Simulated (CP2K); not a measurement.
# C3H5Cl (allyl chloride), step by step

Wanted: a geometry optimisation (PM3), then the harmonic vibrations of C3H5Cl (allyl chloride). 

The calculation is run with CP2K 2026.2.

4 further runs of the same task are left out: 4 set aside as unsound or not needed.

**1. The structure to begin with**

The species is C3H5Cl (9 atoms), meant as a singlet with charge 0. SMILES: `C=CCCl`. Geometry: relaxed at GFN2-xTB. This is one conformer, not always the lowest. The run starts from this shape.

Bond lengths: C1–C2 1.321 Å, C2–C3 1.487 Å, C3–Cl4 1.801 Å, C1–H5 1.076 Å, C1–H6 1.078 Å, C2–H7 1.081 Å, C3–H8 1.089 Å, C3–H9 1.091 Å. Some angles: C1–C2–C3 123.7°, C2–C3–Cl4 109.6°, C1–C2–H7 121.0°, C3–C2–H7 115.3°, C2–C1–H5 121.8°, C2–C1–H6 121.8°, C2–C3–H8 112.0°, C2–C3–H9 111.8°, Cl4–C3–H8 106.8°, Cl4–C3–H9 105.9°.

**2. A structure relaxation at PM3 (run 1)**

The input, run.inp:

```
&GLOBAL
 PROJECT run
 RUN_TYPE GEO_OPT
 PRINT_LEVEL LOW
&END GLOBAL

&MOTION
 &GEO_OPT
  OPTIMIZER BFGS
  MAX_ITER 100
  MAX_FORCE 1.0E-04
  RMS_FORCE 6.7E-05
 &END GEO_OPT
 &PRINT
  &TRAJECTORY
   &EACH
    GEO_OPT 1
   &END EACH
  &END TRAJECTORY
  &FORCES ON
   &EACH
    GEO_OPT 1
   &END EACH
  &END FORCES
  &RESTART OFF
  &END RESTART
  &RESTART_HISTORY OFF
  &END RESTART_HISTORY
 &END PRINT
&END MOTION

&FORCE_EVAL
 METHOD QUICKSTEP
 &DFT
  &QS
   METHOD PM3
   EPS_DEFAULT 1.0E-10
   &SE
    &COULOMB
     CUTOFF [angstrom] 50
     RC_RANGE [angstrom] 0
    &END COULOMB
    &EXCHANGE
     CUTOFF [angstrom] 50
     RC_RANGE [angstrom] 0
    &END EXCHANGE
   &END SE
  &END QS
  &POISSON
   PERIODIC NONE
   POISSON_SOLVER ANALYTIC
  &END POISSON
  &SCF
   SCF_GUESS ATOMIC
   EPS_SCF 1.0E-07
   MAX_SCF 150
   ADDED_MOS 2
   &DIAGONALIZATION
    ALGORITHM STANDARD
   &END DIAGONALIZATION
   &MIXING
    METHOD DIRECT_P_MIXING
    ALPHA 0.4
   &END MIXING
  &END SCF
  &PRINT
   &MOMENTS
    PERIODIC F
    REFERENCE COM
    MAX_MOMENT 1
   &END MOMENTS
   &MULLIKEN OFF
   &END MULLIKEN
   &HIRSHFELD OFF
   &END HIRSHFELD
  &END PRINT
 &END DFT
 &SUBSYS
  &CELL
   ABC 18.3 20.4 18.5
   PERIODIC NONE
  &END CELL
  &COORD
   C      8.811555    11.670440     8.744030
   C      9.493725    10.542910     8.828260
   C      9.202295     9.474710     9.820530
   Cl     8.693435     7.976390     8.961080
   H      9.048555    12.423610     8.012950
   H      7.993685    11.889790     9.410470
   H     10.306315    10.332040     8.147030
   H      8.385655     9.747830    10.487050
   H     10.088745     9.202620    10.394550
  &END COORD
 &END SUBSYS
&END FORCE_EVAL
```

Started as:

```
OMP_NUM_THREADS=1 cp2k.psmp run.inp > run.out
```

What it wrote (excerpt; [...] marks lines left out):

```text
CP2K| version string:                                       CP2K version 2026.2
[...]
 GLOBAL| Method name                                                        CP2K
[...]
 GLOBAL| Run type                                                        GEO_OPT
[...]
                             - Atoms:                                          9
[...]
                             - Spherical basis functions:                     21
[...]
 Number of electrons:                                                         24
[...]
     1 P_Mix/Diag. 0.40E+00    0.0     0.66385448       -21.6246786604 -2.16E+01
[...]
  *** SCF run converged in    18 steps ***
[...]
 ENERGY| Total FORCE_EVAL ( QS ) energy [hartree]            -27.520238613413014
[...]
 OPT| Step number                                                              0
[...]
 OPT| Total energy [hartree]                                      -27.5202386134
[...]
 OPT| Step number                                                             18
[...]
 OPT| Total energy [hartree]                                      -27.5214839133
[...]
 OPT| Step number                                                             19
[...]
 OPT| Total energy [hartree]                                      -27.5214840024
[...]
 ***                    GEOMETRY OPTIMIZATION COMPLETED                      ***
[...]
    14 DIIS/Diag.  0.38E-07    0.0     0.00000004       -27.5214840024 -1.42E-14
  *** SCF run converged in    14 steps ***
  Core-core repulsion energy [eV]:                           1403.59452661815635
  Core Hamiltonian energy [eV]:                             -1114.09991038319845
  Two-electron integral energy [eV]:                        -2076.78456345159339
  Electronic energy [eV]:                                   -2152.49219210899537
  Total energy [eV]:                                         -748.89766549083890
  Atomic reference energy [eV]:                               749.03668474167523
  Heat of formation [kcal/mol]:                                 3.20586033746483
[...]
 SE_DIPOLE| Moment [Debye]         -0.27163738      -1.33257611      -0.65056803
 SE_DIPOLE| Derivative [a.u.]       0.00000000       0.00000000       0.00000000
 ENERGY| Total FORCE_EVAL ( QS ) energy [hartree]            -27.521484002380127
[...]
```

Run time: 1.2 s. Hardware: 1 thread of Arm Neoverse N1, shared host; peak memory 0.14 GiB.

The path in brief:

```tsv
step	energy from the first frame kept (eV)	largest force (eV/Å)
1	0.0000	0.3582
2	-0.0026	0.1647
3	-0.0040	0.1149
4	-0.0044	0.0519
5	-0.0046	0.0126
6	-0.0046	0.0098
7	-0.0046	0.0163
8	-0.0048	0.0299
9	-0.0050	0.0430
10	-0.0053	0.0429
11	-0.0056	0.0318
12	-0.0059	0.0290
13	-0.0062	0.0451
14	-0.0064	0.0479
15	-0.0065	0.0320
16	-0.0066	0.0175
17	-0.0067	0.0067
18	-0.0067	0.0051
19	-0.0067	0.0030
20	-0.0067	0.0030
```

After the run. Bond lengths: C1–C2 1.328 Å, C2–C3 1.480 Å, C3–Cl4 1.784 Å, C1–H5 1.086 Å, C1–H6 1.087 Å, C2–H7 1.097 Å, C3–H8 1.105 Å, C3–H9 1.105 Å. Some angles: C1–C2–C3 123.0°, C2–C3–Cl4 108.5°, C1–C2–H7 121.4°, C3–C2–H7 115.6°, C2–C1–H5 122.5°, C2–C1–H6 123.3°, C2–C3–H8 113.2°, C2–C3–H9 110.7°, Cl4–C3–H8 108.4°, Cl4–C3–H9 108.3°.

**3. The harmonic vibrations at PM3 (run 2)**

The input, molecule.xyz:

```xyz
9

C      8.840855    11.682430     8.773515
C      9.457563    10.506465     8.792040
C      9.173651     9.464096     9.803471
Cl     8.847442     7.927244     8.958200
H      9.062558    12.445845     8.033921
H      8.075581    11.967167     9.491199
H     10.218707    10.248373     8.045395
H      8.303529     9.702573    10.440762
H     10.044101     9.316139    10.467432
```

The input, cp2k_ase.py:

```python
import numpy as np
from ase.io import read
from ase.calculators.cp2k import CP2K
from ase.vibrations import Vibrations
from ase.thermochemistry import IdealGasThermo

atoms = read("molecule.xyz")
atoms.set_cell([18.1, 20.5, 18.4])
atoms.center()
cp2k_input = """
&FORCE_EVAL
   METHOD QUICKSTEP
   &DFT
      ! Quickstep
      &QS
         METHOD PM3
         EPS_DEFAULT 1.0E-10
         &SE
            &COULOMB
               CUTOFF [angstrom] 50
               RC_RANGE [angstrom] 0
            &END COULOMB
            &EXCHANGE
               CUTOFF [angstrom] 50
               RC_RANGE [angstrom] 0
            &END EXCHANGE
         &END SE
      &END QS
      &POISSON
         PERIODIC NONE
         POISSON_SOLVER ANALYTIC
      &END POISSON
      &SCF
         SCF_GUESS ATOMIC
         EPS_SCF 1.0E-08
         MAX_SCF 150
         ADDED_MOS 2
         &DIAGONALIZATION
            ALGORITHM STANDARD
         &END DIAGONALIZATION
         &MIXING
            METHOD DIRECT_P_MIXING
            ALPHA 0.4
         &END MIXING
      &END SCF
      ! extra output
      &PRINT
         &MOMENTS
            PERIODIC F
            REFERENCE COM
            MAX_MOMENT 1
         &END MOMENTS
         &MULLIKEN OFF
         &END MULLIKEN
         &HIRSHFELD OFF
         &END HIRSHFELD
      &END PRINT
   &END DFT
   &SUBSYS
   &END SUBSYS
&END FORCE_EVAL
"""
calculator = CP2K(command="cp2k.psmp -s", label="run", inp=cp2k_input, basis_set=None, basis_set_file=None, potential_file=None, pseudo_potential=None, xc=None, cutoff=None, max_scf=None, charge=None, uks=False,
            force_eval_method=None, print_level="LOW", poisson_solver=None, stress_tensor=False)
atoms.calc = calculator
energy = atoms.get_potential_energy()
print(f"energy {energy:.6f} eV")
vib = Vibrations(atoms, delta=0.01)
vib.run()
vib.summary()
modes = vib.get_energies()[-21:]
thermo = IdealGasThermo(vib_energies=modes, potentialenergy=energy, atoms=atoms, geometry="nonlinear", symmetrynumber=1, spin=0, ignore_imag_modes=True)
thermo.get_gibbs_energy(temperature=298.15, pressure=101325.0)
```

Started as:

```
OMP_NUM_THREADS=1 python cp2k_ase.py
```

What it wrote:

```text
energy -748.897665 eV
---------------------
  #    meV     cm^-1
---------------------
  0    1.1i      9.1i
  1    0.1i      1.2i
  2    0.0i      0.0i
  3    0.0       0.1
  4    0.0       0.3
  5    0.4       2.9
  6    6.4      51.8
  7   36.0     290.2
  8   51.8     417.8
  9   71.4     575.6
 10   89.5     721.9
 11  109.2     880.8
 12  116.1     936.6
 13  119.0     959.6
 14  128.0    1032.7
 15  132.4    1067.6
 16  144.5    1165.2
 17  149.6    1206.8
 18  157.2    1267.6
 19  165.6    1335.8
 20  172.5    1391.2
 21  230.5    1859.1
 22  371.5    2996.3
 23  377.4    3044.2
 24  378.3    3051.2
 25  388.3    3131.6
 26  390.0    3145.2
---------------------
Zero-point energy: 1.893 eV
Enthalpy components at T = 298.15 K:
===============================
Enthalpy components at T = 298.15 K:
===============================
E_pot               -748.898 eV
E_ZPE                  1.893 eV
Cv_trans (0->T)        0.039 eV
Cv_rot (0->T)          0.039 eV
Cv_vib (0->T)          0.057 eV
-------------------------------
U                   -746.871 eV
===============================
(C_v -> C_p)           0.026 eV
-------------------------------
H                   -746.845 eV
===============================

Entropy components at T = 298.15 K and P = 101325.0 Pa:
=================================================
{"":15s}{"S":13s}     {"T*S:13s}
S_trans (1 bar)    0.0016889 eV/K        0.504 eV
S_rot              0.0010852 eV/K        0.324 eV
S_elec             0.0000000 eV/K        0.000 eV
S_vib              0.0003726 eV/K        0.111 eV
S (1 bar -> P)    -0.0000011 eV/K       -0.000 eV
-------------------------------------------------
S                  0.0031455 eV/K        0.938 eV
=================================================

Free energy components at T = 298.15 K and P = 101325.0 Pa:
=======================
    H       -746.845 eV
 -T*S         -0.938 eV
-----------------------
    G       -747.783 eV
=======================
```

run.out (excerpt; [...] marks lines left out):

```text
CP2K| version string:                                       CP2K version 2026.2
[...]
 GLOBAL| Method name                                                        CP2K
[...]
 GLOBAL| Run type                                                   ENERGY_FORCE
[...]
 *** WARNING in qs_kind_types.F:2264 :: Information provided in the input ***
 *** file regarding BASIS for KIND <C> will be ignored!                   ***
 *** WARNING in qs_kind_types.F:2264 :: Information provided in the input ***
 *** file regarding BASIS for KIND <Cl> will be ignored!                  ***
 *** WARNING in qs_kind_types.F:2264 :: Information provided in the input ***
 *** file regarding BASIS for KIND <H> will be ignored!                   ***
[...]
                             - Atoms:                                          9
[...]
                             - Spherical basis functions:                     21
[...]
 Number of electrons:                                                         24
[...]
     1 P_Mix/Diag. 0.40E+00    0.0     0.69024631       -21.6447020568 -2.16E+01
[...]
  *** SCF run converged in    30 steps ***
[...]
 ENERGY| Total FORCE_EVAL ( QS ) energy [hartree]            -27.521484002388647
[...]
 SE_DIPOLE| Moment [Debye]         -0.27482187      -1.33326451      -0.65625657
 SE_DIPOLE| Derivative [a.u.]       0.00000000       0.00000000       0.00000000
 ENERGY| Total FORCE_EVAL ( QS ) energy [hartree]            -27.521408880921449
[...]
    21 DIIS/Diag.  0.10E-07    0.0     9.4610E-09       -27.5214102460  1.42E-14
  *** SCF run converged in    21 steps ***
  Core-core repulsion energy [eV]:                           1403.75569003086071
  Core Hamiltonian energy [eV]:
```

It took 5.7 s on 1 thread of Arm Neoverse N1, shared host; peak memory 0.14 GiB.

**4. Summary of results**

| quantity | value |
| --- | --- |
| run 1, PM3: total energy at the end | -27.52148 Eh |
| run 1, PM3: dipole moment | 1.51 D |
| run 1, PM3: heat of formation | 3.2 kcal/mol |
| run 2, PM3: lowest harmonic wavenumber | 52 cm⁻¹ |
| run 2, PM3: highest harmonic wavenumber | 3145 cm⁻¹ |
| run 2, PM3: zero-point energy | 182.6 kJ/mol |
| run 2, PM3: ideal-gas entropy at 298.15 K (symmetry number 1 as used) | 72.5 cal/(mol K) |

In words: The optimisation (run 1, PM3) took 19 steps. All 21 modes (run 2, PM3) are real, so the shape is a minimum at this level.
